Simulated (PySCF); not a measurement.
Basis set benchmark on one molecule

Molecule: butylamine (C(CC)CN, C4H11N).

Geometry:
```csv
atom,x (Å),y (Å),z (Å)
C1,2.370,-0.215,0.050
C2,0.933,-0.699,-0.051
C3,-0.085,0.336,0.406
C4,-1.527,-0.127,0.279
N5,-2.443,0.881,0.775
H6,2.628,0.056,1.086
H7,3.084,-0.985,-0.280
H8,2.535,0.680,-0.573
H9,0.809,-1.618,0.549
H10,0.713,-0.992,-1.093
H11,0.098,0.616,1.457
H12,0.049,1.264,-0.182
H13,-1.709,-0.434,-0.775
H14,-1.661,-1.042,0.884
H15,-2.385,1.719,0.198
H16,-3.406,0.558,0.704
```

Geometry PBE0-D3(BJ)/def2-SVP throughout; GIAO in PySCF 2.14, gas phase, one conformer, non-relativistic; equivalent atoms averaged; functional PBE0.

Reference values (measured; solution, not stated per compound (mostly CDCl3 or CCl4); Pretsch, Buehlmann, Badertscher, Structure Determination of Organic Compounds, 4th ed. (2009)): δ(H13/H14) = 2.69 ppm, δ(H11/H12) = 1.43 ppm, δ(H9/H10) = 1.35 ppm, δ(H6/H7/H8) = 0.92 ppm. Computed shifts are taken against TMS, calculated as an isolated molecule at each level.

**Question.** How do the basis sets STO-3G, 6-31G, pcSseg-0, 6-31G*, def2-SVP, cc-pVDZ, pcSseg-1, 6-311+G(2d,p), aug-cc-pVDZ, def2-TZVP, IGLO-III, cc-pVTZ perform against the reference? Times are CPU seconds on 1 thread of an Arm Neoverse V1, shared host.

**Answer.** 
```
    basis set  functions  H13/H14  H11/H12  H9/H10  H6/H7/H8  mean abs. error H  core-s
       STO-3G         36     1.35     0.94    0.71      0.75               0.66     2.7
        6-31G         67     2.72     1.67    1.38      1.12               0.13     5.4
     pcSseg-0         67     2.63     1.43    1.09      1.14               0.13     4.9
       6-31G*         92     2.65     1.46    1.32      0.99               0.04     7.3
     def2-SVP        125     2.45     1.17    1.04      0.86               0.22      10
      cc-pVDZ        125     2.59     1.22    1.14      0.91               0.13     9.6
     pcSseg-1        140     2.63     1.24    1.11      1.02               0.15      11
6-311+G(2d,p)        201     2.70     1.32    1.22      0.94               0.07      20
  aug-cc-pVDZ        214     2.75     1.38    1.29      1.03               0.07      21
    def2-TZVP        221     2.69     1.34    1.25      0.95               0.05      24
     IGLO-III        285     2.70     1.33    1.24      0.95               0.06      31
      cc-pVTZ        304     2.67     1.30    1.23      0.95               0.07      35
```

For 1H the closest is 6-31G* (0.04 ppm, with def2-TZVP, IGLO-III, 6-311+G(2d,p), aug-cc-pVDZ practically level) and the furthest STO-3G (0.66 ppm). Where a smaller basis beats a larger one, errors probably cancel. One molecule is a small sample, and vibrational and solvent effects are absent from the calculation.

A small basis that lands close on one nucleus may do so by chance; judge by the trend and by all nuclei.
